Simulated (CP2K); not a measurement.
# BHSCl (SMILES S[B]Cl): MNDO

Aim: the vertical ionisation energy of BHSCl at MNDO, from 2 runs. 

Program for the calculation: CP2K 2026.2.

3 further runs of the same task are left out: 3 set aside as unsound or not needed.

**1. The structure to begin with**

BHSCl has 4 atoms, charge 0, and is taken as a doublet. SMILES: `S[B]Cl`. The coordinates come from a PBE0-D4/def2-TZVP relaxation.

Bond lengths: S1–B2 1.766 Å, B2–Cl3 1.722 Å, S1–H4 1.344 Å. Angles: S1–B2–Cl3 124.8°, B2–S1–H4 96.3°.

**2. A single-point energy at MNDO**

job.inp reads:

```
&GLOBAL
  PROJECT_NAME job
  RUN_TYPE ENERGY
  PRINT_LEVEL MEDIUM
&END

&FORCE_EVAL
  METHOD QS
  &DFT
    MULTIPLICITY 2
    SPIN_POLARIZED T
    &QS
      METHOD MNDO
      EPS_DEFAULT 1.0E-10
      &SE
        &COULOMB
          CUTOFF [angstrom] 50
          RC_RANGE [angstrom] 0
        &END
        &EXCHANGE
          CUTOFF [angstrom] 50
          RC_RANGE [angstrom] 0
        &END
      &END
    &END
    &POISSON
      PERIODIC NONE
      POISSON_SOLVER ANALYTIC
    &END
    &SCF
      SCF_GUESS ATOMIC
      EPS_SCF 1.0E-06
      MAX_SCF 50
      &OT
        MINIMIZER CG
        PRECONDITIONER FULL_ALL
      &END
      &OUTER_SCF
        EPS_SCF 1.0E-06
        MAX_SCF 10
      &END
    &END
    &PRINT
      &MOMENTS
        PERIODIC F
        REFERENCE COM
        MAX_MOMENT 1
      &END
      &MO_CUBES
        NLUMO 5
        NHOMO -1
        WRITE_CUBE F
      &END
      &HIRSHFELD OFF
      &END
    &END
  &END
  &SUBSYS
    &CELL
      ABC 11.8 9.4 9
      PERIODIC NONE
    &END
    &COORD
      UNIT bohr
      S      1.0703409    -1.4911829     1.0042005
      B     -0.5661619     0.8989427    -0.6534673
      Cl    -3.8060974     1.1640713    -0.8074800
      H      3.4069872    -0.6857816     0.4183854
    &END
    &TOPOLOGY
      &CENTER_COORDINATES
      &END
    &END
  &END
&END
```

Command:

```bash
OMP_NUM_THREADS=1 cp2k.psmp job.inp > job.out
```

The log of the run:

```text
CP2K| version string:                                       CP2K version 2026.2
[...]
 GLOBAL| Method name                                                        CP2K
[...]
 GLOBAL| Run type                                                         ENERGY
[...]
                             - Atoms:                                          4
[...]
                             - Spherical basis functions:                     13
[...]
 Number of electrons:                                                          9
[...]
     1 OT CG       0.15E+00    0.0     0.14574013       -23.0104475708 -2.30E+01
[...]
    28 OT CG       0.20E+00    0.0     0.00000073       -24.5386788293 -2.66E-11
  *** SCF run converged in    28 steps ***
  Core-core repulsion energy [eV]:                            554.97810601528386
  Core Hamiltonian energy [eV]:                             -1090.97828255258810
  Two-electron integral energy [eV]:                         -263.46246484173980
  Electronic energy [eV]:                                   -1222.70951497345800
  Total energy [eV]:                                         -667.73140895817414
  Atomic reference energy [eV]:                               667.63264943479123
  Heat of formation [kcal/mol]:                                -2.27744889326891
[...]
 SE_DIPOLE| Moment [Debye]         -1.66052520      -0.28219082       0.21342294
 SE_DIPOLE| Derivative [a.u.]       0.00000000       0.00000000       0.00000000
 *** WARNING in qs_scf_post_se.F:140 :: Printing of MO cube files not ***
 *** implemented for Semi-Empirical method.                           ***
 ENERGY| Total FORCE_EVAL ( QS ) energy [hartree]            -24.538678829349259
[...]
```

It took 1.2 s on 1 thread of Arm Neoverse N1, shared host; peak memory 0.14 GiB.

**3. The singlet cation at the same level**

gas.inp reads:

```
&GLOBAL
  PROJECT_NAME gas
  RUN_TYPE ENERGY
  PRINT_LEVEL MEDIUM
&END GLOBAL

&FORCE_EVAL
  METHOD QS
  &DFT
    CHARGE 1
    &QS
      METHOD MNDO
      EPS_DEFAULT 1.0E-10
      &SE
        &COULOMB
          CUTOFF [angstrom] 50
          RC_RANGE [angstrom] 0
        &END COULOMB
        &EXCHANGE
          CUTOFF [angstrom] 50
          RC_RANGE [angstrom] 0
        &END EXCHANGE
      &END SE
    &END QS
    # no periodic images
    &POISSON
      PERIODIC NONE
      POISSON_SOLVER ANALYTIC
    &END POISSON
    &SCF
      SCF_GUESS ATOMIC
      EPS_SCF 1.0E-06
      MAX_SCF 80
      &DIAGONALIZATION
        ALGORITHM STANDARD
      &END DIAGONALIZATION
      &MIXING
        METHOD DIRECT_P_MIXING
        ALPHA 0.4
      &END MIXING
    &END SCF
    &PRINT
      &MOMENTS
        PERIODIC F
        REFERENCE COM
        MAX_MOMENT 1
      &END MOMENTS
      &MO ON
        ENERGIES T
        OCCUPATION_NUMBERS T
        NDIGITS 6
        &EACH
          QS_SCF 0
        &END EACH
        ADD_LAST NUMERIC
      &END MO
      &HIRSHFELD OFF
      &END HIRSHFELD
    &END PRINT
  &END DFT
  # atoms, cell and kinds
  &SUBSYS
    # box in angstrom
    &CELL
      ABC 11.8 9.4 9
      PERIODIC NONE
    &END CELL
    &COORD
      UNIT bohr
      S      1.0703409    -1.4911829     1.0042005
      B     -0.5661619     0.8989427    -0.6534673
      Cl    -3.8060974     1.1640713    -0.8074800
      H      3.4069872    -0.6857816     0.4183854
    &END COORD
    &TOPOLOGY
      &CENTER_COORDINATES
      &END CENTER_COORDINATES
    &END TOPOLOGY
  &END SUBSYS
&END FORCE_EVAL
```

Command:

```bash
OMP_NUM_THREADS=1 cp2k.psmp -i gas.inp -o gas.out
```

The log of the run:

```text
CP2K| version string:                                       CP2K version 2026.2
[...]
 GLOBAL| Method name                                                        CP2K
[...]
 GLOBAL| Run type                                                         ENERGY
[...]
                             - Atoms:                                          4
[...]
                             - Spherical basis functions:                     13
[...]
 Number of electrons:                                                         16
[...]
     1 P_Mix/Diag. 0.40E+00    0.0     0.78863077       -21.6188853048 -2.16E+01
[...]
    17 DIIS/Diag.  0.21E-06    0.0     0.00000065       -24.1877233891 -3.14E-11
  *** SCF run converged in    17 steps ***
  Core-core repulsion energy [eV]:                            554.97810601528386
  Core Hamiltonian energy [eV]:                             -1039.66152789223588
  Two-electron integral energy [eV]:                         -346.99600775769414
  Electronic energy [eV]:                                   -1213.15953177108281
  Total energy [eV]:                                         -658.18142575579907
  Atomic reference energy [eV]:                               667.63264943479123
  Heat of formation [kcal/mol]:                               217.95041298754637
[...]
 SE_DIPOLE| Moment [Debye]         -3.65950795      -0.77651844       0.57883896
 SE_DIPOLE| Derivative [a.u.]       0.00000000       0.00000000       0.00000000
 ENERGY| Total FORCE_EVAL ( QS ) energy [hartree]            -24.187723389055687
[...]
```

Wall time 0.44 s (1 thread of Arm Neoverse N1, shared host); peak memory 0.13 GiB.

**4. Results**

At MNDO:

| quantity | value |
| --- | --- |
| doublet BHSCl: total energy | -24.53868 Eh |
| doublet BHSCl: dipole moment | 1.70 D |
| doublet BHSCl: heat of formation | -2.3 kcal/mol |
| singlet cation: total energy | -24.18772 Eh |
| singlet cation: HOMO energy | -16.98 eV |
| singlet cation: heat of formation | 218.0 kcal/mol |
| vertical ionisation energy (to the singlet cation) | 9.550 eV |

What this shows: The vertical ionisation energy comes to 9.55 eV (921 kJ/mol). Only the singlet of the ionised species was computed; a triplet could lie lower.
